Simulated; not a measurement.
**Litharge SnO: interlayer binding energy by level of theory**

No measured value is used here.

```csv
level (code),value (meV/Å²),cell (Å³/atom)
LDA,31.1,16.51
PBE,9.3,18.96
PBEsol,___,17.18
PBE-D3(BJ),___,17.51
PBE-D4,34.6,17.41
rVV10,32.5,18.71
r²SCAN,___,17.90
r²SCAN-D4,___,17.35
r²SCAN+rVV10,31.1,17.12
PBE0-D3(BJ),39.6,17.51
PBE0-D4,37.5,16.78
```

### Question
Some entries are withheld; supply them.

### Answer

- PBEsol, value (meV/Å²): 22.8
- PBE-D3(BJ), value (meV/Å²): 33.9
- r²SCAN, value (meV/Å²): 14.0
- r²SCAN-D4, value (meV/Å²): 26.0

LDA: LDA has no dispersion term either, though it tends to give short spacings of layers, chains or molecules. PBE, PBEsol, r²SCAN: the cell comes from a level without a dispersion term, which matters for the spacing of layers, chains or molecules. PBE-D4, PBE0-D4: a distance lies near a switch of the dispersion term, which can move the cell. PBE0-D3(BJ), PBE0-D4: SnO is a semiconductor with a small gap, and exact exchange can be sensitive to the k mesh there. Values are at the level's own relaxed cell; PBE0-D3(BJ) at the PBE-D3(BJ) cell. The program's density-functional and Hartree–Fock values are scalar-relativistic unless marked +SOC, with PAW data made under PBE.
